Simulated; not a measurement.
Species: C4H10Be, charge 0, multiplicity 1. SMILES: C[CH2][Be][CH2]C
Geometry from a B3LYP-D3(BJ)/def2-TZVP optimisation:
```
Be
C 1 1.6870
H 2 1.0983 1 108.75
H 2 1.0983 3 104.55 1 116.02
C 2 1.5425 3 109.16 4 116.69
H 5 1.0928 2 111.62 3 63.36
H 5 1.0928 6 106.90 2 -122.32
H 5 1.0935 6 107.09 7 -114.49
C 1 1.6870 3 152.99 2 180.00
H 9 1.0983 1 108.75 3 -180.00
H 9 1.0983 10 104.55 1 -116.02
C 9 1.5425 10 109.16 11 -116.69
H 12 1.0928 9 111.62 10 -63.36
H 12 1.0928 13 106.90 9 122.32
H 12 1.0935 13 107.09 14 114.49
```
Unstable Hartree-Fock reference: Be atom.

Property: enthalpy of formation at 298 K (from the atomisation energy, B3LYP-D3(BJ)/def2-TZVP harmonic zero-point and thermal terms from the program, and the atoms' enthalpies of formation in the G2/97 table; no spin-orbit terms, and no core term in the frozen-core levels), in kJ/mol. Valence correlation only, unless marked. UHF or UKS for open shells. Spin-orbit coupling is left out. No relativistic terms. The coupled-cluster limit lacks core correlation, which all-electron functionals hold. CBS(X,Y): correlation extrapolated as X^-3; Hartree-Fock from the larger set.

| level | program | enthalpy of formation at 298 K (kJ/mol) |
|---|---|---|
| HF/def2-SVP | unnamed code | 1257.7 |
| B3LYP-D3(BJ)/def2-TZVPD | unnamed code + dftd3 | -2.8 |
| CAM-B3LYP-D4/def2-TZVPD | unnamed code + dftd4 | -14.2 |
| CAM-B3LYP/def2-TZVPD | unnamed code | 3.3 |
| MP2/6-31G | unnamed code | 726.7 |
| SCS-MP2/def2-TZVPP | unnamed code | 115.3 |
| SCS-MP2/def2-TZVPPD | unnamed code | 106.9 |
| CCSD(T)/def2-SVPD | unnamed code | 247.6 |
| CCSD(T)/def2-TZVPPD | unnamed code | 156.8 |
| CCSD(T)/CBS(def2-TZVPPD,def2-QZVPPD) | unnamed code | 42.3 |
